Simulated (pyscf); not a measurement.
`[OH][SiH2][F]` + `[OH2]` -> `[OH][SiH]([OH])[F]` + `[H][H]`, a four-centre exchange (singlet surface; H–Si, H–O broken, O–Si, H–H formed). Single points on ωB97X-D3(BJ)/def2-SVP structures (PySCF, gas phase). Energies in eV from the separated reactants.

Small-basis levels: PySCF with density fitting, no dispersion term, spherical d functions. AM1 to PM7: differences of heats of formation from MOPAC, which are fitted to 298 K values and so differ in kind from electronic energies by zero-point and thermal terms. Cost: rough CPU time at the saddle relative to B3LYP/6-31G*, from one job on a shared machine.

| level | barrier | reaction energy | cost |
|---|---|---|---|
| HF/STO-3G | [?] | -0.53 | 0.05 |
| HF/3-21G | 1.44 | -1.43 | 0.05 |
| MP2/6-31G* | 1.48 | -1.31 | 0.08 |
| B3LYP/3-21G | 0.61 | -1.52 | 0.6 |
| B3LYP/LANL2DZ | [?] | -0.79 | 0.7 |
| B3LYP/6-31G* | 1.27 | -1.18 | 1 |
| B3LYP/6-311+G** | 1.48 | -0.82 | 2 |
| B3LYP/def2-SVP | 1.11 | -1.01 | 1 |
| PM7 | 1.55 | -2.05 | – |
| ωB97M-D3(BJ)/def2-TZVP | [?] | -1.09 | – |

Q: Some entries are withheld; supply them.

A: 
- HF/STO-3G, barrier: 2.77
- B3LYP/LANL2DZ, barrier: 1.47
- ωB97M-D3(BJ)/def2-TZVP, barrier: 1.20

Against the last row the barrier runs from -0.60 (B3LYP/3-21G) to +1.57 eV (HF/STO-3G). ωB97M-D3(BJ)/def2-TZVP has limits of its own. On the reactant side the descent ends in a complex (not fully relaxed), 0.18 eV under the separated species and 1.41 eV under the saddle at ωB97X-D3(BJ)/def2-TZVP. The same reactants have a lower saddle, for an identity exchange in which water's OH replaces the OH on Si and HO–SiH₂–F + H₂O come back, with no net reaction (barrier +0.85 eV at ωB97M-D3(BJ)/def2-TZVP, against +1.20 eV here). One saddle was located; it need not be the lowest between these sides.
